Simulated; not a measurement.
Compare A (`C#CCNC#C`) with its isomer B (`C=C/C=C/C#N`).

Isolated molecules relaxed with PBE0-D4/def2-TZVP; ΔE leaves out vibrations. CCSD(T)/CBS is the MP2 limit (def2-TZVPP, def2-QZVPP) plus CCSD(T) − MP2 in def2-TZVPP, frozen cores. DFT in def2-TZVPP. B3LYP here is the variant with VWN-RPA as its local correlation; programs differ in this. Each species was taken in one conformer, which may not be the lowest.

(1) Which isomer does CCSD(T)/CBS put lower? Give the gap. (Estimate.)

(2) Give E(B) − E(A) in kJ/mol with r2SCAN-D4, CCSD(T)/def2-TZVPP, MP2/def2-TZVPP, B3LYP, B3LYP-D4, PBE0-D4, HF/def2-TZVPP. (Estimate.)

Largest T1 diagnostic: 0.014.

Results:

(1) The program gave: B, by 270.0 kJ/mol.

(2) The program gave: r2SCAN-D4 -284.6, CCSD(T)/def2-TZVPP -278.8, MP2/def2-TZVPP -269.5, B3LYP -278.8, B3LYP-D4 -278.3, PBE0-D4 -274.5, HF/def2-TZVPP -279.9. None reverses the order clearly.

From PBE to PBE0 (25 % exact exchange), in def2-TZVPP and without D4, E(B) − E(A) moves by +4.1 kJ/mol.

Wall-clock times of runs on species here (11 atoms): PBE0-D4/def2-TZVPP single point (2 runs), 1.4 to 2.7 s each; CCSD(T)/def2-TZVPP single point (2 runs), 43 s to 2.9 min each. They ran on 4 threads of Arm Neoverse V1 or Intel Xeon 6975P-C. The hosts were shared with other jobs. The program was a development build.
